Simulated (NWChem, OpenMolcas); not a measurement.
The same job for OpenMolcas

NWChem 7.3.0 runs this on doublet [C2HF3]+:

input.nw:
```
start input
title "C2HF3"
memory stack 880 mb heap 220 mb global 1100 mb
charge 1
geometry noautosym nocenter noautoz
  F    -0.886000   -0.775600    1.311900
  C    -0.353300    0.181600    0.553600
  C     0.342700   -0.121300   -0.526600
  F     0.577800   -1.334100   -0.955300
  F     0.885500    0.787000   -1.303100
  H    -0.524600    1.198400    0.873400
end
basis spherical bse
  F library def2-SVPD
  C library def2-SVPD
  H library def2-SVPD
end
dft
  xc slater vwn_5
  mult 2
  grid fine
  convergence energy 1e-08
  maxiter 100
  mulliken
end
task dft energy
```

```bash
$ nwchem input.nw > input.out
```

Geometry: relaxed at PBE0-D4/def2-TZVP. That shape belongs to the parent species and isn't relaxed for this state.

It gives a total energy of -373.071328 Eh.

Question: Write the same calculation for OpenMolcas 26.06 as an input file of the program's own.

Answer: One way, which was run:

mol.inp:
```
&gateway
baslib
$CurrDir
coord
6
angstrom
F       -0.886000      -0.775600       1.311900
C       -0.353300       0.181600       0.553600
C        0.342700      -0.121300      -0.526600
F        0.577800      -1.334100      -0.955300
F        0.885500       0.787000      -1.303100
H       -0.524600       1.198400       0.873400
basis
def2-SVPD
group
NoSym
&seward
gridinput
Grid=UltraFine
End of Grid
&scf
uhf
charge
1
spin
2
ksdft
SVWN5
thresholds
1e-10 1e-07 1e-07 1e-05
prorbitals
0
```

```bash
$ export MOLCAS_MEM=1860
$ pymolcas mol.inp > mol.log
```

(Basis files named in the input come from the Basis Set Exchange and aren't shown.)

Its energy is -373.071328 Eh, the same as the first but for the last digit, at most.

Wall time with 6 atoms in the input: NWChem, 48 s on one thread of AMD EPYC (Zen 3). The hosts were shared with other jobs.
